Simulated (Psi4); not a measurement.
# C2H3S (SMILES C[C]=S) at UBHLYP/aug-cc-pVDZ

Aim: the vertical ionisation energy of C2H3S at UBHLYP/aug-cc-pVDZ, from 2 runs. 

Program for the calculation: Psi4 1.11.

2 further runs of the same task are left out: 2 set aside as unsound or not needed.

### Step 1. The molecule

C2H3S: 6 atoms, total charge 0, spin state doublet. As SMILES, `C[C]=S`. The shape is that of a GFN2-xTB optimisation.

Bond lengths: C1–C2 1.458 Å, C2–S3 1.575 Å, C1–H4 1.090 Å, C1–H5 1.092 Å, C1–H6 1.092 Å. Angles: C1–C2–S3 136.0°, C2–C1–H4 111.2°, C2–C1–H5 109.6°, C2–C1–H6 110.3°, H4–C1–H5 108.8°, H4–C1–H6 109.0°, H5–C1–H6 107.9°.

### Step 2. The energy at UBHLYP/aug-cc-pVDZ

c2h3s.inp

```
memory 1600 mb

molecule molecule1 {
  0 2
  C     -0.346380     0.309820    -0.233500
  C      0.206870    -0.890160     0.383440
  S      1.579630    -1.298300     1.037820
  H     -1.386870     0.160740    -0.523040
  H      0.233690     0.564840    -1.123230
  H     -0.286940     1.153060     0.458510
  symmetry c1
}

set reference uks
set puream true
set e_convergence 1e-09
set d_convergence 1e-08
set scf_type pk
set dft_radial_points 99
set dft_spherical_points 590
set maxiter 200

result, w = energy("bhhlyp/aug-cc-pVDZ", return_wfn=True)
oeprop(w, "MAYER_INDICES", "WIBERG_LOWDIN_INDICES", "DIPOLE", title="BHHLYP")
```

The run is started by

```bash
$ psi4 c2h3s.inp c2h3s.out -n 1
```

c2h3s.out:

```text
[...]
  Running in c1 symmetry.
[...]
  Nuclear repulsion =   85.236476579974166
[...]
  Multiplicity = 2
[...]
  Nalpha       = 16
  Nbeta        = 15
[...]
    Number of basis functions: 100
[...]
   @UKS iter   1:  -475.86623617227724   -2.98637e-01   6.27625e-03 DIIS/ADIIS
[...]
   @UKS iter  16:  -476.09000899682474   -5.34328e-12   4.50683e-09 DIIS
[...]
   @S^2 Observed:                7.614384007E-01
[...]
    Orbital Energies [Eh]
    ---------------------
    Alpha Occupied:
       1A    -90.075272     2A    -10.677310     3A    -10.624159
       4A     -8.347333     5A     -6.204273     6A     -6.200828
       7A     -6.200386     8A     -0.947717     9A     -0.840842
      10A     -0.616254    11A     -0.526056    12A     -0.518611
      13A     -0.483228    14A     -0.387298    15A     -0.359047
      16A     -0.246798
    Alpha Virtual:
      17A     -0.038802    18A      0.007216    19A      0.035402
      20A      0.037644    21A      0.043718    22A      0.058681
      23A      0.096746    24A      0.099737    25A      0.101122
[...]
  @UKS Final Energy:  -476.09000899682474
   => Energetics <=
    Nuclear Repulsion Energy =             85.2364765799741662
    One-Electron Energy =                -822.7160075580806051
    Two-Electron Energy =                 280.7342898833542790
    DFT Exchange-Correlation Energy =     -19.3447679020725580
    Empirical Dispersion Energy =           0.0000000000000000
    VV10 Nonlocal Energy =                  0.0000000000000000
    Total Energy =                       -476.0900089968247357
[...]
 Multipole Moments:
 ------------------------------------------------------------------------------------
     Multipole            Electronic (a.u.)      Nuclear  (a.u.)        Total (a.u.)
 ------------------------------------------------------------------------------------
 L = 1.  Multiply by 2.5417464519 to convert [e a0] to [Debye]
 Dipole X            :          3.1947096           -3.5881840           -0.3934744
 Dipole Y            :         -3.3010794            3.9682864            0.6672070
 Dipole Z            :          2.3315178           -2.7117238           -0.3802059
 Magnitude           :                                                    0.8628695
[...]
```

Wall time 48 s (1 thread of Intel Xeon Platinum 8259CL at 2.50GHz (Skylake/Cascade Lake), shared host); peak memory 0.81 GiB.

### Step 3. The singlet cation: energy and forces at BHLYP/aug-cc-pVDZ

calc.inp

```
memory 1.6 GB

molecule molecule1 {
  1 1
  C     -0.346380     0.309820    -0.233500
  C      0.206870    -0.890160     0.383440
  S      1.579630    -1.298300     1.037820
  H     -1.386870     0.160740    -0.523040
  H      0.233690     0.564840    -1.123230
  H     -0.286940     1.153060     0.458510
  symmetry c1
}

set basis aug-cc-pVDZ
set puream true
set e_convergence 1e-09
set d_convergence 1e-08
set scf_type pk
set dft_radial_points 99
set dft_spherical_points 590

e, wfn = gradient('bhhlyp', return_wfn=True)
oeprop(wfn, 'MULLIKEN_CHARGES', 'MAYER_INDICES', 'QUADRUPOLE', title='BHHLYP')
```

The run is started by

```bash
$ psi4 -n 1 calc.inp calc.out
```

calc.out, shortened:

```text
[...]
  Running in c1 symmetry.
[...]
  Nuclear repulsion =   85.236476579974166
[...]
  Multiplicity = 1
[...]
  Nalpha       = 15
  Nbeta        = 15
[...]
    Number of basis functions: 100
[...]
   @RKS iter   1:  -475.63691797716865   -6.93190e-02   5.33889e-03 ADIIS/DIIS
[...]
   @RKS iter  13:  -475.79518669568495   -1.81899e-12   3.35047e-09 DIIS
[...]
  @RKS Final Energy:  -475.79518669568495
   => Energetics <=
    Nuclear Repulsion Energy =             85.2364765799741662
    One-Electron Energy =                -814.1155904057102362
    Two-Electron Energy =                 272.2428054396661992
    DFT Exchange-Correlation Energy =     -19.1588783096150230
    Empirical Dispersion Energy =           0.0000000000000000
    VV10 Nonlocal Energy =                  0.0000000000000000
    Total Energy =                       -475.7951866956849472
[...]
  -Total Gradient:
     Atom            X                  Y                   Z
    ------   -----------------  -----------------  -----------------
       1        0.037687076204     0.013058492044     0.009783873708
       2       -0.112868718636    -0.028417864817    -0.033173981561
       3        0.077866715786     0.008458059379     0.026460897088
       4        0.001885648476    -0.003530801084     0.002048365970
       5       -0.003457619330     0.006257865325     0.001816122139
       6       -0.001113166850     0.004176080880    -0.006935996115
[...]
 Multipole Moments:
 ------------------------------------------------------------------------------------
     Multipole            Electronic (a.u.)      Nuclear  (a.u.)        Total (a.u.)
 ------------------------------------------------------------------------------------
 L = 1.  Multiply by 2.5417464519 to convert [e a0] to [Debye]
 Dipole X            :          3.1852864           -3.5881840           -0.4028976
 Dipole Y            :         -3.4017118            3.9682864            0.5665746
 Dipole Z            :          2.3633092           -2.7117238           -0.3484145
 Magnitude           :                                                    0.7776413
 L = 2.  Multiply by 1.3450342976 to convert [e a0^2] to [Debye ang]
 Quadrupole XX       :       -104.3827360           92.9086832          -11.4740528
 Quadrupole XY       :         63.2016824          -66.1113588           -2.9096763
[...]
  Mulliken Charges: (a.u.)
   Center  Symbol    Alpha    Beta     Spin     Total
[...]
```

Run time: 47 s. Hardware: 1 thread of Intel Xeon Platinum 8259CL at 2.50GHz (Skylake/Cascade Lake), shared host; peak memory 0.81 GiB.

### Step 4. What came out

Level: UBHLYP/aug-cc-pVDZ.

```
                                          quantity          value
                       doublet C2H3S: total energy  -476.09001 Eh
                      doublet C2H3S: dipole moment         2.19 D
 doublet C2H3S: HOMO energy (highest over α and β)       -6.72 eV
  doublet C2H3S: LUMO energy (lowest over α and β)       -1.06 eV
                               doublet C2H3S: ⟨S²⟩          0.761
                      singlet cation: total energy  -475.79519 Eh
                       singlet cation: HOMO energy      -16.92 eV
                       singlet cation: LUMO energy       -9.23 eV
                     singlet cation: HOMO–LUMO gap        7.69 eV
          singlet cation: largest force on an atom     6.223 eV/Å
vertical ionisation energy (to the singlet cation)       8.023 eV
```

What this shows: The vertical ionisation energy comes to 8.02 eV (185 kcal/mol). Only the singlet of the ionised species was computed; a triplet could lie lower. Mulliken charges (singlet cation) run from -0.24 on C2 to +0.69 on C1; in a basis this large or diffuse they mean little.
